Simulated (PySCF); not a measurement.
What builds the first ionisation energy along the noble gases

Calculated with PySCF 2.14 from differences of total energies of unrestricted determinants, without spin-orbit coupling. Each column adds one step, in eV (sums use unrounded values): valence MP2, valence CCSD, valence triples, then the next inner shell at CCSD(T) (Ne 1s, Ar 2s 2p, Kr 3s 3p 3d, Xe 4s 4p 4d, Rn 5s 5p 5d). References (NIST) marked * lie between the lowest fine-structure levels; the others compare directly ((s) semi-empirical, (t) theoretical).

```
                                                               element     UHF  + MP2  + CCSD  + (T)  + inner shell     sum  reference
              Ne [Ne] → [He] 2s2 2p5 (aug-cc-pwCVDZ, non-relativistic)  19.845  1.773  -0.233  0.037          0.010  21.432     21.597
              Ar [Ar] → [Ne] 3s2 3p5 (aug-cc-pwCVDZ, non-relativistic)  14.669  0.999  -0.177  0.027          0.000  15.518     15.819
     Kr [Kr] → [Ar] 3d10 4s2 4p5 (aug-cc-pwCVDZ-PP with ECP10MDF, ECP)  13.137  0.822  -0.120  0.024          0.020  13.882     14.222
     Xe [Xe] → [Kr] 4d10 5s2 5p5 (aug-cc-pwCVDZ-PP with ECP28MDF, ECP)  11.578  0.680  -0.091  0.019          0.024  12.210     12.565
Rn [Rn] → [Xe] 4f14 5d10 6s2 6p5 (aug-cc-pwCVDZ-PP with ECP60MDF, ECP)  10.873  0.629  -0.048  0.019          0.032  11.505   10.748 *
```

Double-zeta sets recover only part of the correlation energy.

What remains against the references is mostly basis incompleteness and, for starred values, spin-orbit coupling.

Q: What share of the correlation contribution for Rn comes from the inner shell?

A: The four steps add to 0.632 eV, of which the inner shell gives 0.032 eV, or 5 %.
